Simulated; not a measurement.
in.yaml

```yaml
crystal:
  periodic: [false, false, false]
  atoms:
    - {symbol: N, position_ang: [-1.972756, -0.012635, -0.019666]}
    - {symbol: H, position_ang: [-2.270035, 0.955198, -0.019665]}
    - {symbol: H, position_ang: [-2.270035, -0.414935, 0.860594]}
    - {symbol: H, position_ang: [-0.960295, -0.012635, -0.019666]}
    - {symbol: Si, position_ang: [1.181244, -0.012634, -0.019666]}
basis:
  gaussian: {orbitals: def2-SVP}
magnetization: {spin_polarized: false, initial_magnetization: 2}
hamiltonian: {xc: hf}
output: {orbitals: {seedname: orbitals}}
```

```sh
$ dft run in.yaml --threads 1 --pin off --events-out ev --progress --plain --max-ram 2393MiB
```

(1) Roughly how long does this take on 1 thread of Arm Neoverse V2, shared host, and how much host memory?

```
467 factors; integrals over basis functions are off by at most 1.2e-3 eV
mean field evaluation 1: about -9382.1873 eV, gradient 2.9e1 eV
mean field evaluation 2: about -9382.1875 eV, gradient 2.9e1 eV
mean field evaluation 4: about -9384.6499 eV, gradient 2.0e0 eV
mean field evaluation 8: about -9384.6763 eV, gradient 5.7e-2 eV
mean field evaluation 16: about -9384.8637 eV, gradient 2.3e-2 eV
mean field evaluation 32: about -9384.8269 eV, gradient 2.0e-1 eV
mean field evaluation 64: about -9384.6431 eV, gradient 5.0e-2 eV
mean field evaluation 96: about -9384.7514 eV, gradient 6.3e-1 eV
mean field evaluation 128: about -9384.6746 eV, gradient 2.5e-5 eV
mean field -9384.86384469 eV, -344.8873850032 hartree, gradient 7.1e-6 eV, S^2 2.000000; 7 other end points of the search recorded, 0 dependent functions left out
reference -9384.86384469 eV, -344.8873850032 hartree; 13, 11 occupied and 34, 36 virtual orbitals, 467 factors
Total energy: -9384.86384469 eV, -344.8873850032 hartree
```

Results:

(1) 0.93 s wall and 0.07 GiB.
